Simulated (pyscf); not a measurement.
## Rearrangement: cyclic C₂H₅GaO₂ (SMILES [OH][Ga]1[CH2]C[O]1) → H₃C–CH₂–O–Ga=O

Gas phase, singlet surface, charge 0. Bonds broken: Ga2–C6, O3–H4. Bonds formed: H4–C6. PySCF, gas phase, ωB97X-D3(BJ)/def2-SVP geometries.

Transition state (Å):

```xyz
10

O      0.3887    -1.2219     0.4360
Ga    -1.2818    -1.0844     0.9671
O     -2.8914    -0.5414     1.1485
H     -2.2454     0.2384     0.2874
C      0.3551    -0.0652    -0.4677
C     -1.0351     0.6379    -0.4823
H      1.1459     0.6240    -0.1314
H      0.6232    -0.4364    -1.4695
H     -0.9435     1.6834    -0.1498
H     -1.4589     0.6362    -1.4983
```

One imaginary mode, 1804i cm⁻¹; descent along it reached the two sides named.

```tsv
bond	change	reactant side (Å)	saddle	product side
Ga2–C6	breaks	1.972	2.264	3.1
O3–H4	breaks	0.963	1.329	3.8
H4–C6	forms	4.0	1.489	1.106
```

Electronic energies relative to the reactant's lowest minimum found (kJ/mol):

```
level                   barrier  reaction energy  reverse barrier
----------------------  -------  ---------------  ---------------
ωB97X-D3(BJ)/def2-TZVP    304.3           +112.3            192.0
PBE/def2-TZVP             254.8            +87.8            166.9
r²SCAN/def2-TZVP          272.9            +98.8            174.1
B3LYP-D3(BJ)/def2-TZVP    287.2            +89.8            197.4
PBE0-D3(BJ)/def2-TZVP     287.6           +111.4            176.2
M06-2X/def2-TZVP          306.8           +124.9            182.0
ωB97M-D3(BJ)/def2-TZVP    299.8           +109.5            190.3
HF/def2-TZVP              382.5           +135.7            246.8
```

With ωB97M-D3(BJ)/def2-TZVP energies and thermal terms (ideal gas, 1 atm, RRHO with modes under 100 cm⁻¹ raised to 100, one conformer, R ln 2 for chiral ones without a mode under 150 cm⁻¹), in kJ/mol:

```
T (K)    ΔH‡    ΔG‡      ΔH      ΔG
-----  -----  -----  ------  ------
298    286.9  288.8  +113.2  +109.8
600    284.5  291.6  +111.4  +107.0
900    282.6  295.6  +109.9  +105.2
1200   281.0  300.2  +109.1  +103.7
```

At the saddle there is also a short Ga–H contact that neither side keeps. This saddle turned up in a search for another step; its sides and bond changes are read from the two ends of the descent. The same reactants have a lower exit, to O=Ga–OH + H₂C=CH₂ (barrier +187.1 kJ/mol at ωB97M-D3(BJ)/def2-TZVP, against +299.8 kJ/mol here). cyclic C₂H₅GaO₂ (SMILES [OH][Ga]1[CH2]C[O]1) is a four-membered Ga–C–C–O ring with a covalent Ga–C bond. cyclic C₂H₅GaO₂ (SMILES [OH][Ga]1[CH2]C[O]1) lies 48.6 kJ/mol over its isomer H₂C=CH–Ga(OH)–OH (electronic energy, ωB97M-D3(BJ)/def2-TZVP). H₃C–CH₂–O–Ga=O lies 158.1 kJ/mol over its isomer H₂C=CH–Ga(OH)–OH (electronic energy, ωB97M-D3(BJ)/def2-TZVP). This is the saddle that the search found; another between the same sides may lie lower. Elements up to Kr have no core potential and no relativistic terms here.
